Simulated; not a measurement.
Born–Oppenheimer molecular dynamics of BH8NSi (11 atoms, charge 0, multiplicity 1). It starts at the highest image of a converged band. Of that band: Neighbouring images differ by up to 2.1 eV, so the band resolves the path poorly. A vibrational analysis at the climbing image gives one clearly imaginary mode, 1499i cm⁻¹: a first-order saddle point.

The calculation used RKS B3LYP-D4/6-31G* in the program.

```json
{
 "ensemble": "NVE (velocity Verlet)",
 "time step": "0.5 fs",
 "steps asked": "200",
 "starting velocities drawn for": "300 K",
 "seed": "11048"
}
```

First frame:

```xyz
11
Properties=species:S:1:pos:R:3
B -0.250 0.219 0.541
N 0.365 -0.305 1.897
H -0.247 -0.780 2.547
H 1.308 -0.670 1.883
H 0.485 0.132 -0.402
H -1.416 -0.021 0.397
Si -0.396 2.462 0.625
H -0.982 2.598 -0.735
H -1.341 3.076 1.603
H 0.869 3.255 0.669
H 0.147 1.009 1.621
```

Problem. What does the run give?

Solution. All steps were run.

| Property | Result |
| --- | --- |
| steps done | 200 |
| time covered | 100 fs |
| mean temperature over the second half | 1911 K |
| spread of the potential energy over the second half | 9.2 meV per atom |
| mean potential energy of the second half above the start | -170.3 meV per atom |

The conserved energy stayed within 0.22 meV per atom of its start (net change 0.17 meV per atom), so the integration is sound. The kinetic energy rose, since the run started high on the potential surface and went downhill. It ends in pieces (BH4N + H4Si), so much of that is their flight and rotation, not heat. A run of 0.1 ps of so small a system gives no equilibrium averages. The orbitals stay closed-shell, which can raise the energy where a bond breaks towards radicals; this wasn't checked here.

Problem. What happens to the structure?

Solution. Between its relaxed ends the band would form B1–Si7, N2–H11 and break Si7–H11. These pairs go: B1–Si7 2.25 → 5.86 Å, N2–H11 1.36 → 7.73 Å, Si7–H11 1.84 → 1.46 Å. In the last frame they stand as before the step (other bonds may differ from the relaxed reactants and products). Also parted: B1–H11 1.39 → 7.15 Å. It ends as BH4N + H4Si. Pairs count as bonded within 1.25 times the sum of covalent radii (0.12 Å more for H–H). The details hang on the random start.

Problem. How do temperature and energy run in time?

Solution. 
| time (fs) | T (K) | potential energy less start (eV) | conserved less start (meV/atom) |
| --- | --- | --- | --- |
| 0 | 300 | 0.000 | 0.00 |
| 8 | 242 | 0.068 | 0.12 |
| 16 | 387 | -0.100 | 0.12 |
| 24 | 974 | -0.784 | 0.06 |
| 32 | 1603 | -1.515 | 0.04 |
| 40 | 1851 | -1.803 | 0.08 |
| 48 | 1791 | -1.733 | 0.17 |
| 56 | 1973 | -1.945 | 0.14 |
| 64 | 1843 | -1.793 | 0.12 |
| 72 | 2016 | -1.995 | 0.09 |
| 80 | 1730 | -1.662 | 0.17 |
| 88 | 2005 | -1.982 | 0.12 |
| 96 | 1798 | -1.741 | 0.14 |

The run took 7.8 min on 1 thread of Arm Neoverse V1 (shared host), peak memory 0.12 GiB.
